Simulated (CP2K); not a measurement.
# MNDO run of C2H5F2NO (SMILES NCC(O)(F)F), part 2 of 2

CP2K 2026.2.

## 3. The distorted shape

molecule.xyz reads:

```xyz
11

N      0.439390    -1.332529    -0.455961
C      0.561825    -0.177311     0.494104
C     -0.516820     1.039115     0.048052
O     -1.827826     0.367417     0.114778
F     -0.420737     1.548855    -1.134415
F     -0.416870     2.005586     1.069264
H      0.595193    -1.041688    -1.528961
H      1.178523    -1.985695    -0.344624
H      0.587236    -0.460832     1.414678
H      1.498395     0.395986     0.414222
H     -1.696178    -0.316604    -0.293969
```

molecule.inp reads:

```
&GLOBAL
 PROJECT molecule
 RUN_TYPE ENERGY_FORCE
 PRINT_LEVEL MEDIUM
&END

&FORCE_EVAL
 METHOD QS
 &DFT
  &QS
   METHOD MNDO
   EPS_DEFAULT 1.0E-10
   &SE
    &COULOMB
     CUTOFF [angstrom] 50
     RC_RANGE [angstrom] 0
    &END
    &EXCHANGE
     CUTOFF [angstrom] 50
     RC_RANGE [angstrom] 0
    &END
   &END
  &END
  &POISSON
   PERIODIC NONE
   POISSON_SOLVER ANALYTIC
  &END
  &SCF
   SCF_GUESS ATOMIC
   EPS_SCF 1.0E-07
   MAX_SCF 40
   &OT
    MINIMIZER DIIS
    PRECONDITIONER FULL_ALL
   &END
   &OUTER_SCF
    EPS_SCF 1.0E-07
    MAX_SCF 5
   &END
  &END
  &PRINT
   &MOMENTS
    PERIODIC F
    REFERENCE COM
    MAX_MOMENT 1
   &END
   &MO_CUBES
    NLUMO 1
    NHOMO -1
    WRITE_CUBE F
   &END
   &HIRSHFELD OFF
   &END
  &END
 &END
 &SUBSYS
  &CELL
   ABC 15.3 16 14.9
   PERIODIC NONE
  &END
  &TOPOLOGY
   COORD_FILE_NAME molecule.xyz
   COORD_FILE_FORMAT XYZ
   &CENTER_COORDINATES
   &END
  &END
 &END
 &PRINT
  &FORCES ON
  &END
 &END
&END
```

Started as:

```sh
$ OMP_NUM_THREADS=1 cp2k.psmp -i molecule.inp > molecule.out 2>&1
```

What it wrote:

```text
CP2K| version string:                                       CP2K version 2026.2
 CP2K| Input file name                                              molecule.inp

 GLOBAL| Basis set file name                                           BASIS_SET
 GLOBAL| Potential file name                                           POTENTIAL
 GLOBAL| Coordinate file name                                       molecule.xyz
 GLOBAL| Method name                                                        CP2K
 GLOBAL| Project name                                                   molecule
 GLOBAL| Run type                                                   ENERGY_FORCE
 GLOBAL| FFT library                                                       FFTW3
 GLOBAL| Diagonalization library                                       ScaLAPACK
 GLOBAL| Global print level                                               MEDIUM
 GLOBAL| Total number of message passing processes                             1
 GLOBAL| Number of threads for this process                                    1
 GLOBAL| CPU model name                          Intel(R) Xeon(R) Platinum 8488C

 CELL| Volume [angstrom^3]:                                          3647.520000
 CELL| Vector a [angstrom]:      15.300     0.000     0.000   |a| =    15.300000
 CELL| Vector b [angstrom]:       0.000    16.000     0.000   |b| =    16.000000
 CELL| Vector c [angstrom]:       0.000     0.000    14.900   |c| =    14.900000
 CELL| Angle (b,c), alpha [degree]:                                    90.000000
 CELL| Angle (a,c), beta  [degree]:                                    90.000000
 CELL| Angle (a,b), gamma [degree]:                                    90.000000
 CELL| Numerically orthorhombic:                                             YES
 CELL| Periodicity                                                          NONE

 GENERATE|  Preliminary Number of Bonds generated:                             0
 GENERATE|  Achieved consistency in connectivity generation.

                                   2008 - 2015

 SEMIEMPIRICAL|                             Coulomb Integral cutoff/taper values
 SEMIEMPIRICAL| Cutoff [a.u.]                                             94.486
 SEMIEMPIRICAL| Taper  [a.u.]                                             94.486
 SEMIEMPIRICAL| Range  [a.u.]                                              0.000

 SEMIEMPIRICAL|                            Exchange Integral cutoff/taper values
 SEMIEMPIRICAL| Cutoff [a.u.]                                             94.486
 SEMIEMPIRICAL| Taper  [a.u.]                                             94.486
 SEMIEMPIRICAL| Range  [a.u.]                                              0.000

 ATOMIC KIND INFORMATION

  1. Atomic kind: N                                     Number of atoms:       1

     Orbital Basis Set                                           Nitrogen_STO-6G

       Number of orbital shell sets:                                           2
       Number of orbital shells:                                               2
       Number of primitive Cartesian functions:                               12
       Number of Cartesian basis functions:                                    4
       Number of spherical basis functions:                                    4
       Norm type:                                                              2

     AE Potential information for                                       Nitrogen
       Gaussian exponent of the core charge distribution:               3.555556
       Electronic configuration (s p d ...):                       2   3   0   0

  2. Atomic kind: C                                     Number of atoms:       2

     Orbital Basis Set                                             Carbon_STO-6G

       Number of orbital shell sets:                                           2
       Number of orbital shells:                                               2
       Number of primitive Cartesian functions:                               12
       Number of Cartesian basis functions:                                    4
       Number of spherical basis functions:                                    4
       Norm type:                                                              2

     AE Potential information for                                         Carbon
       Gaussian exponent of the core charge distribution:               3.373250
       Electronic configuration (s p d ...):                       2   2   0   0

  3. Atomic kind: O                                     Number of atoms:       1

     Orbital Basis Set                                             Oxygen_STO-6G

       Number of orbital shell sets:                                           2
       Number of orbital shells:                                               2
       Number of primitive Cartesian functions:                               12
       Number of Cartesian basis functions:                                    4
       Number of spherical basis functions:                                    4
       Norm type:                                                              2

     AE Potential information for                                         Oxygen
       Gaussian exponent of the core charge distribution:               3.753049
       Electronic configuration (s p d ...):                       2   4   0   0

  4. Atomic kind: F                                     Number of atoms:       2

     Orbital Basis Set                                           Fluorine_STO-6G

[... 102 lines left out ...]
  eps_taylor     :   0.10000E-15                  max_taylor     :             4
  ----------------------------------- OT ---------------------------------------

  Step     Update method      Time    Convergence         Total energy    Change
  ------------------------------------------------------------------------------
     1 OT DIIS     0.15E+00    0.0     0.36907398       -57.9080945263 -5.79E+01
     2 OT DIIS     0.15E+00    0.0     0.25540847       -62.8422494034 -4.93E+00
     3 OT DIIS     0.15E+00    0.0     0.17940153       -64.5193052801 -1.68E+00
[... 36 lines of this table left out ...]
    40 OT DIIS     0.15E+00    0.0     0.00014269       -66.6570677408 -1.35E-06

  Leaving inner SCF loop after reaching    40 steps.

  Core-core repulsion energy [eV]:                           3711.12646652113244
  Core Hamiltonian energy [eV]:                             -3008.05611814119402
  Two-electron integral energy [eV]:                        -5033.80281085516708
  Electronic energy [eV]:                                   -5524.95752356877711

  Total energy [eV]:                                        -1813.83105704764534

  Atomic reference energy [eV]:                              1809.57378687198093
  Heat of formation [kcal/mol]:                               -98.17499029761244

  outer SCF iter =    1 RMS gradient =   0.14E-03 energy =        -66.6570677408

  ----------------------------------- OT ---------------------------------------
  Minimizer      : DIIS                : direct inversion
                                         in the iterative subspace
                                         using   7 DIIS vectors
                                         safer DIIS on
  Preconditioner : FULL_ALL            : diagonalization, state selective
  Precond_solver : DEFAULT
  stepsize       :    0.15000000                  energy_gap     :    0.08000000
  eps_taylor     :   0.10000E-15                  max_taylor     :             4
  ----------------------------------- OT ---------------------------------------

  Step     Update method      Time    Convergence         Total energy    Change
  ------------------------------------------------------------------------------
     1 OT DIIS     0.15E+00    0.0     0.00033334       -66.6570686938 -9.53E-07
     2 OT DIIS     0.15E+00    0.0     0.00019962       -66.6570760195 -7.33E-06
     3 OT DIIS     0.15E+00    0.0     0.00003283       -66.6570802194 -4.20E-06
[... 4 lines of this table left out ...]
     8 OT DIIS     0.15E+00    0.0     0.00000004       -66.6570803533 -4.68E-12

  *** SCF run converged in     8 steps ***

  Core-core repulsion energy [eV]:                           3711.12646652113244
  Core Hamiltonian energy [eV]:                             -3008.08077688213416
  Two-electron integral energy [eV]:                        -5033.75417978039332
  Electronic energy [eV]:                                   -5524.95786677233082

  Total energy [eV]:                                        -1813.83140025119815

  Atomic reference energy [eV]:                              1809.57378687198093
  Heat of formation [kcal/mol]:                               -98.18290476018966

  outer SCF iter =    2 RMS gradient =   0.43E-07 energy =        -66.6570803533
  outer SCF loop converged in   2 iterations or   48 steps

 POPULATION ANALYSIS

  # Atom   Element   Kind        Atomic population                    Net charge
       1      N         1                 5.292155                     -0.292155
       2      C         2                 3.906759                      0.093241
       3      C         2                 3.525389                      0.474611
[... 7 lines of this table left out ...]
      11      H         5                 0.816724                      0.183276
 # Total charge                          38.000000                     -0.000000

 SE_DIPOLE| Dipole type                                             non-periodic
 SE_DIPOLE| Moment [a.u.]          -1.17889092       0.86228159       0.32893873
 SE_DIPOLE| Moment [Debye]         -2.99644155       2.19170099       0.83607878
 SE_DIPOLE| Derivative [a.u.]       0.00000000       0.00000000       0.00000000

 *** WARNING in qs_scf_post_se.F:140 :: Printing of MO cube files not ***
 *** implemented for Semi-Empirical method.                           ***

 ENERGY| Total FORCE_EVAL ( QS ) energy [hartree]            -66.657080353309155

 FORCES| Atomic forces [hartree/bohr]
 FORCES|   Atom     x               y               z               |f|
 FORCES|      1  2.88437815E-03  4.23891118E-02 -5.76651153E-02   7.16269640E-02
 FORCES|      2  7.57553900E-03  5.06834857E-02 -1.77826846E-01   1.85063750E-01
 FORCES|      3 -3.34982211E-02 -6.61350466E-02  1.43436429E-01   1.61462021E-01
[... 8 lines of this table left out ...]
 FORCES| Sum    -6.93889390E-16 -8.32667268E-17 -9.99200722E-16
 FORCES| Total atomic force                                       1.21935143E-15

 MEMORY| Estimated peak process memory [MiB]                                 188

 -------------------------------------------------------------------------------
 ----                             MULTIGRID INFO                            ----
 -------------------------------------------------------------------------------
 total grid count     :          2970              cutoff [a.u.]            1.00

 -------------------------------------------------------------------------------
 -                                                                             -
 -                                T I M I N G                                  -
 -                                                                             -
 -------------------------------------------------------------------------------
 SUBROUTINE                       CALLS  ASD         SELF TIME        TOTAL TIME
                                MAXIMUM       AVERAGE  MAXIMUM  AVERAGE  MAXIMUM
 CP2K                                 1  1.0    0.004    0.004    0.346    0.346
 qs_forces                            1  2.0    0.000    0.000    0.336    0.336
 qs_energies                          1  3.0    0.000    0.000    0.334    0.334
 scf_env_do_scf                       1  4.0    0.000    0.000    0.331    0.331
 scf_env_do_scf_inner_loop           48  5.0    0.002    0.002    0.321    0.321
 qs_scf_new_mos                      48  6.0    0.000    0.000    0.290    0.290
 qs_scf_loop_do_ot                   48  7.0    0.000    0.000    0.290    0.290
 ot_scf_mini                         48  8.0    0.000    0.000    0.276    0.276
 dbcsr_multiply_generic            1039 11.3    0.014    0.014    0.248    0.248
 ot_mini                             48  9.0    0.000    0.000    0.184    0.184
 qs_ot_get_derivative                48 10.0    0.000    0.000    0.144    0.144
 make_m2s                          2078 12.3    0.008    0.008    0.126    0.126
 qs_ot_get_derivative_diag           39 11.0    0.000    0.000    0.094    0.094
 make_images                       2078 13.3    0.018    0.018    0.078    0.078
 qs_ot_get_p                         50  8.9    0.000    0.000    0.070    0.070
 -------------------------------------------------------------------------------

 -------------------------------------------------------------------------------
```

Run time: 1.5 s. Hardware: 1 thread of Intel Xeon Platinum 8488C (Sapphire Rapids), shared host; peak memory 0.18 GiB.

## 4. What came out

The summary covers parts 1 to 2.

At MNDO:

| quantity | value |
| --- | --- |
| first shape: total energy | -66.72698 Eh |
| first shape: dipole moment | 3.32 D |
| first shape: heat of formation at this unrelaxed shape | -142.0 kcal/mol |
| first shape: largest force on an atom | 6.237 eV/Å |
| distorted shape: total energy | -66.65708 Eh |
| distorted shape: dipole moment | 3.81 D |
| distorted shape: heat of formation at this unrelaxed shape | -98.2 kcal/mol |
| distorted shape: largest force on an atom | 12.350 eV/Å |
| energy change with the atoms displaced | 1.902 eV |

With the atoms displaced the energy rises by 1.90 eV (44 kcal/mol). The first shape isn't relaxed at this level, so the change isn't measured from a minimum. 
